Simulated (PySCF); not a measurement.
Homolysis of single bonds, series silaethenyl-X. Gas-phase values, no solvent. One relaxed conformer stands for each flexible species; it need not be the lowest. Strings in code marks are SMILES.

Computed with PBE-D3(BJ)/def2-TZVP // PBE0-D3(BJ)/def2-TZVP in PySCF 2.14.0. 

| species | dipole moment (D) |
|---|---|
| radical fragment (`C=[SiH]`) | 0.50 |
| whole molecule (`C=[SiH]CC` (C–Si–C–C torsion 1°)) | – |
| whole molecule (`C=[SiH]C(C)C` (C–Si–C–C torsion 1°)) | – |
| radical fragment (`C=[SiH][CH]C` (C–Si–C–C torsion 0°)) | – |
| radical fragment (`[NH2]`) | 1.91 |
| whole molecule (`C=[SiH]C=O` (C–Si–C–O torsion 0°)) | – |
| radical fragment (`O=[CH]`) | 1.45 |
| whole molecule (`C=[SiH][SiH3]`) | 0.58 |
| radical fragment (`[S]C`) | 1.76 |
| radical fragment (`[C]#C`) | 0.79 |
| whole molecule (`B[SiH]=C` (H–B–Si–C torsion 180°)) | – |
| radical fragment (`[BH2]`) | 0.51 |
